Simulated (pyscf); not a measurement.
Routes from HO–Si(F)(F)–F + water (H₂O) + hydrogen fluoride (HF)

Both steps listed break three bonds and form three, with all three molecules taking part. Each was searched with GFN2-xTB (tblite) first. Optimised with ωB97X-D3(BJ)/def2-SVP in PySCF. Energies: ωB97M-D3(BJ)/def2-TZVP, kcal/mol, from the separated reactants, singlet surface.

| products | type | ΔE‡ | ΔE | ΔG‡ 298 K | ΔG‡ 900 K | ν‡ (cm⁻¹) |
|---|---|---|---|---|---|---|
| F–Si(F)(F)–F + H₂O + H₂O | multi-bond step | -7.5 | -7.4 | – | – | 224i |
| HO–Si(OH)(F)–F + HF + HF | multi-bond step | 1.7 | +8.2 | – | – | 748i |

A dash marks a saddle whose electronic energy lies under that of its separated products; no free-energy barrier is given there. Row 1: On the reactant side the descent ends in an adduct with a F–Si contact, 11.5 kcal/mol under the separated species and 4.2 kcal/mol under the saddle at ωB97X-D3(BJ)/def2-TZVP. On the product side the descent ends in an adduct with a O–Si contact, 14.2 kcal/mol under the separated species and 14.0 kcal/mol under the saddle at ωB97X-D3(BJ)/def2-TZVP. Row 2: On the reactant side the descent ends in an adduct with a O–Si contact, 5.4 kcal/mol under the separated species and 7.0 kcal/mol under the saddle at ωB97X-D3(BJ)/def2-TZVP. On the product side the descent ends in a bound adduct, 20.9 kcal/mol under the separated species and 14.8 kcal/mol under the saddle at ωB97X-D3(BJ)/def2-TZVP. 

Plain bond fissions and candidates not yet searched are not listed, and one of them may be faster. Each barrier is that of the saddle found; lower ones may exist.
